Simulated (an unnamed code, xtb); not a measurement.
**A geometry optimisation of C3H3ClF2 with r2SCAN-D4/def2-SVP**

The starting geometry of this gas-phase singlet was built from a drawn formula by distance geometry and a force field; its bonds are those of `C[C]C(F)(F)Cl`.

```yaml
atoms:
  - { symbol: C, position_ang: [-1.6740, 0.8845, -3.0556] }
  - { symbol: C, position_ang: [-1.8954, -0.3150, -2.3412] }
  - { symbol: C, position_ang: [-2.0530, -1.5367, -1.6492] }
  - { symbol: Cl, position_ang: [-2.3234, -1.3129, 0.0680] }
  - { symbol: F, position_ang: [-0.8852, -2.3121, -1.7614] }
  - { symbol: F, position_ang: [-3.0275, -2.2681, -2.2291] }
  - { symbol: H, position_ang: [-1.7923, 1.8007, -2.4021] }
  - { symbol: H, position_ang: [-0.6895, 1.0284, -3.5144] }
  - { symbol: H, position_ang: [-2.4097, 1.0323, -3.8135] }
```

**Question.** Predict what it relaxes into with r2SCAN-D4/def2-SVP.

**Answer.** It keeps its bonds, and is `C[C]C(F)(F)Cl`.

The energy falls by 1.71 eV over 19 steps:

```csv
step,E − E(last) (eV)
1,1.714
3,1.217
5,0.790
7,0.334
9,0.092
11,0.026
13,0.004
15,0.000
17,0.000
19,0.000
```

Final geometry (Å):

```yaml
atoms:
  - { symbol: C, position_ang: [-1.7173, 0.7945, -2.7826] }
  - { symbol: C, position_ang: [-2.6917, -0.1706, -2.2617] }
  - { symbol: C, position_ang: [-2.1046, -1.4711, -1.9558] }
  - { symbol: Cl, position_ang: [-1.8922, -0.8782, -0.2016] }
  - { symbol: F, position_ang: [-0.9222, -1.8576, -2.4644] }
  - { symbol: F, position_ang: [-2.8898, -2.5367, -1.9707] }
  - { symbol: H, position_ang: [-1.9979, 1.8393, -2.5830] }
  - { symbol: H, position_ang: [-0.6402, 0.6197, -2.6027] }
  - { symbol: H, position_ang: [-1.8939, 0.6616, -3.8762] }
```

From the same start GFN2-xTB ends elsewhere, differing in C2–Cl4 (1.97 against 2.32 Å here).

The end wasn't checked by frequencies. Run with the unnamed code, 38 s on 2 threads of Arm Neoverse V2, with other jobs on the host.
